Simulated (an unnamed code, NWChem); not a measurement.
## A ladder of methods for C2HF3 (trifluoroethylene)

The species is C2HF3 (6 atoms), meant as a singlet with charge 0. SMILES: `FC=C(F)F`. The shape is that of a PBE0-D4/def2-TZVP optimisation.

Each level gives the vertical ionisation energy (to the doublet cation) (eV). The values are calculated.

```json
{"level": "HF/def2-SVPD", "kind": "Hartree–Fock", "program": "NWChem", "value (eV)": "9.72", "less CCSD(T)/def2-SVPD": "-0.76"}
{"level": "M06-L/def2-SVPD", "kind": "meta-GGA", "program": "NWChem", "value (eV)": "10.27", "less CCSD(T)/def2-SVPD": "-0.21"}
{"level": "BHLYP/def2-SVPD", "kind": "global hybrid", "program": "NWChem", "value (eV)": "10.53", "less CCSD(T)/def2-SVPD": "+0.05"}
{"level": "PBE0/def2-SVPD", "kind": "global hybrid", "program": "unnamed code", "value (eV)": "10.41", "less CCSD(T)/def2-SVPD": "-0.07"}
{"level": "CAM-B3LYP/def2-SVPD", "kind": "range-separated hybrid", "program": "unnamed code", "value (eV)": "10.55", "less CCSD(T)/def2-SVPD": "+0.07"}
{"level": "wB97X/def2-SVPD", "kind": "range-separated hybrid", "program": "NWChem", "value (eV)": "10.44", "less CCSD(T)/def2-SVPD": "-0.04"}
{"level": "MP2/def2-SVPD", "kind": "perturbation theory", "program": "NWChem", "value (eV)": "10.51", "less CCSD(T)/def2-SVPD": "+0.03"}
{"level": "CCSD(T)/def2-SVPD", "kind": "coupled cluster or CI", "program": "unnamed code", "value (eV)": "10.48", "less CCSD(T)/def2-SVPD": "0.00"}
```

Differences are taken from CCSD(T)/def2-SVPD for orientation; it has basis-set and higher-order errors of its own. The values span 9.72 to 10.55 eV.

Wall time of the runs with 6 atoms in the input: unnamed code (6 runs), 9.3 s to 5.9 min each. They ran on one thread of various AMD EPYC, Arm Neoverse and Intel Xeon processors. The hosts were shared with other jobs. The unnamed code was a development build.
